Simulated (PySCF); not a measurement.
# doublet [P4]+ at 3 levels

Aim: a comparison of 3 runs (U-r2SCAN/def2-SVPD, UCAM-B3LYP/def2-SVPD, UM06-L/def2-SVPD) of doublet [P4]+. Input form: a Python script.

The calculation is run with PySCF 2.14.0.

1 further run of the same task is left out (set aside as unsound or not needed). Runs told in other sessions of the task aren't counted.

## (1) The molecule

[P4]+: 4 atoms, total charge +1, spin state doublet. SMILES of the parent species: `P12P3P1P23`. Geometry: relaxed at PBE0-D4/def2-TZVP. That shape belongs to the parent species and isn't relaxed for this state.

Bond lengths: P1–P2 2.184 Å, P1–P3 2.184 Å, P2–P3 2.184 Å, P1–P4 2.184 Å, P2–P4 2.184 Å, P3–P4 2.184 Å. Some angles: P1–P2–P3 60.0°, P1–P2–P4 60.0°, P3–P2–P4 60.0°, P2–P1–P3 60.0°, P2–P1–P4 60.0°, P3–P1–P4 60.0°, P1–P3–P2 60.0°, P1–P3–P4 60.0°, P2–P3–P4 60.0°, P1–P4–P2 60.0°.

## (2) A single-point energy at U-r2SCAN/def2-SVPD (run 1)

calc.py

```python
from pyscf import gto, dft

mol = gto.Mole()
mol.atom = '''
P     -0.724800    -0.100000     1.119400
P      1.294900     0.109800     0.315700
P     -0.185000    -1.091700    -0.749800
P     -0.385100     1.081900    -0.685200
'''
mol.spin = 1
mol.max_memory = 1860
mol.verbose = 4
mol.basis = 'def2-svpd'
mol.charge = 1
mol.build()

ks = dft.UKS(mol, xc='r2scan')
ks.conv_tol = 1e-10
ks.grids.level = 5
ks.kernel()
if not ks.converged:
    ks = ks.newton().run(ks.mo_coeff, ks.mo_occ)

e_tot = ks.e_tot
print('E(%s) = %.9f' % ('R2SCAN', e_tot))
```

Command:

```bash
OMP_NUM_THREADS=1 python calc.py
```

The log of the run:

```text
PySCF version 2.14.0

[... 55 lines left out ...]
WARN: beta  nocc = 29  HOMO -0.286220364143368 >= LUMO -0.286217707462858
[... 70 lines left out ...]
converged SCF energy = -1364.59465207881  <S^2> = 0.75716302  2S+1 = 2.0071502
E(R2SCAN) = -1364.594652079
```

It took 33 s on 1 thread of Intel Xeon 6975P-C (Granite Rapids), shared host; peak memory 0.56 GiB.

## (3) The energy at UCAM-B3LYP/def2-SVPD (run 2)

run.py

```python
from pyscf import gto, dft

mol = gto.M(
    atom=[
    ('P', (-0.724800, -0.100000, 1.119400)),
    ('P', (1.294900, 0.109800, 0.315700)),
    ('P', (-0.185000, -1.091700, -0.749800)),
    ('P', (-0.385100, 1.081900, -0.685200)),
],
    charge=1,
    basis='def2-svpd',
    max_memory=1860,
    verbose=3,
    spin=1,
)

mf = dft.UKS(mol)
mf.xc = 'cam-b3lyp'
mf.grids.level = 5
mf.conv_tol = 1e-10
mf.kernel()
if not mf.converged:
    mf = mf.newton().run(mf.mo_coeff, mf.mo_occ)

etot = mf.e_tot
print('Final energy', etot)
```

Command:

```bash
OMP_NUM_THREADS=1 python run.py
```

The log of the run:

```text
WARN: HOMO -0.288075405493077 >= LUMO -0.288075405493078

converged SCF energy = -1364.69229305953  <S^2> = 0.75672975  2S+1 = 2.0067185
Final energy -1364.6922930595297
```

Wall time 62 s (1 thread of Intel Xeon 6975P-C (Granite Rapids), shared host); peak memory 0.5 GiB.

## (4) A single-point energy at UM06-L/def2-SVPD (run 3)

calc.py

```python
from pyscf import gto, dft

system = gto.Mole()
system.atom = 'P -0.724800 -0.100000 1.119400; P 1.294900 0.109800 0.315700; P -0.185000 -1.091700 -0.749800; P -0.385100 1.081900 -0.685200'
system.charge = 1
system.verbose = 3
system.max_memory = 1860
system.basis = 'def2-svpd'
system.spin = 1
system.build()

mf = dft.UKS(system, xc='m06-l')
mf.grids.level = 5
mf.conv_tol = 1e-10
mf.kernel()
if not mf.converged:
    mf = mf.newton().run(mf.mo_coeff, mf.mo_occ)

energy = mf.e_tot
print('E = %.10f Eh' % energy)
```

Command:

```bash
OMP_NUM_THREADS=1 python calc.py
```

The log of the run:

```text
converged SCF energy = -1364.70728601937  <S^2> = 0.75500412  2S+1 = 2.0049979
E = -1364.7072860194 Eh
```

Wall time 31 s (1 thread of Intel Xeon 6975P-C (Granite Rapids), shared host); peak memory 0.56 GiB.

## (5) All runs side by side

| run | level | energy (Eh) | HOMO energy (eV) | LUMO energy (eV) | ⟨S²⟩ | wall time |
| --- | --- | --- | --- | --- | --- | --- |
| 1 | U-r2SCAN/def2-SVPD | -1364.594652 | -12.86 | -12.54 | 0.757 | 33 s |
| 2 | UCAM-B3LYP/def2-SVPD | -1364.692293 | -14.72 | -10.54 | 0.757 | 62 s |
| 3 | UM06-L/def2-SVPD | -1364.707286 | -12.83 | -12.59 | 0.755 | 31 s |

## (6) What came out

| quantity | value |
| --- | --- |
| run 3: total energy | -1364.70729 Eh |
| run 3: HOMO energy (highest over α and β) | -12.83 eV |
| run 3: LUMO energy (lowest over α and β) | -12.59 eV |
| run 3: ⟨S²⟩ | 0.755 |

**Reading.** Totals of different functionals can't be ranked against each other. All runs together took 2.1 min, the longest 62 s.
